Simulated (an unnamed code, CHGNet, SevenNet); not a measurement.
# HgI2 (P4₂/nmc, No. 137): volume per atom by level of theory

No measured value is used here.

```csv
level (code),value (Å³/atom)
CHGNet-r²SCAN,43.04
SevenNet-0,46.04
SevenNet-l3i5,47.50
LDA (unnamed code),…
PBE (unnamed code),47.28
PBEsol (unnamed code),39.99
PBE-D3(BJ) (unnamed code),40.11
PBE-D4 (unnamed code),39.87
r²SCAN (unnamed code),…
r²SCAN-D4 (unnamed code),41.31
r²SCAN+rVV10 (unnamed code),…
```

Problem. Complete the blanks.

Solution. 
- LDA (unnamed code), value (Å³/atom): 37.20
- r²SCAN (unnamed code), value (Å³/atom): 42.93
- r²SCAN+rVV10 (unnamed code), value (Å³/atom): 40.21

Density-functional levels without +SOC have no spin–orbit coupling. The crystal is layered, with weak van der Waals binding between the layers, so the length of its c axis depends strongly on the level. CHGNet-r²SCAN, SevenNet-0, SevenNet-l3i5, LDA, PBE, PBEsol, PBE-D3(BJ), PBE-D4, r²SCAN, r²SCAN-D4, r²SCAN+rVV10: the relaxation could not lower the start's symmetry, so the cell can be a saddle point above a distorted one. The unnamed code's density-functional and Hartree–Fock values are scalar-relativistic unless marked +SOC, with PAW data made under PBE.

Machine-learned potentials (CHGNet-r²SCAN, SevenNet-0, SevenNet-l3i5) are trained on DFT data: a solid inside that data is no test of them.
